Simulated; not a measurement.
**1T (CdI2-type) PtSe2: smallest direct gap on the k points sampled by level of theory**

No measured value is used here.

| level (code) | value (eV) | cell (Å³/atom) |
|---|---|---|
| PBE+SOC | 0.96 | 26.28 |
| r²SCAN+SOC | 0.87 | 23.30 |
| HSE06 | 1.81 | 25.85 |
| PBE0 | 2.47 | 26.01 |

At these levels the smallest gap is indirect and lower: PBE+SOC 0.78, r²SCAN+SOC 0.63, HSE06 1.50, PBE0 2.16 eV. Computed values are for a static lattice. Levels without +SOC have no spin–orbit coupling; where heavier elements are present it shifts gaps, mostly down, and can invert bands.  At all four levels the relaxed cell lies far more than 5 % above the published volume, with the layers much too far apart. Bulk PtSe2 at its real layer spacing is a semimetal, so these gaps belong to the overexpanded cells and not to the real crystal. PBE+SOC, r²SCAN+SOC, HSE06, PBE0: the cell comes from a level without a dispersion term, which matters for the spacing of layers, chains or molecules. Each level is taken at its own relaxed cell. Cutoffs and k meshes differ between the levels. The program's density-functional and Hartree–Fock values are scalar-relativistic unless marked +SOC, with PAW data made under PBE.

The program is a first-principles code.
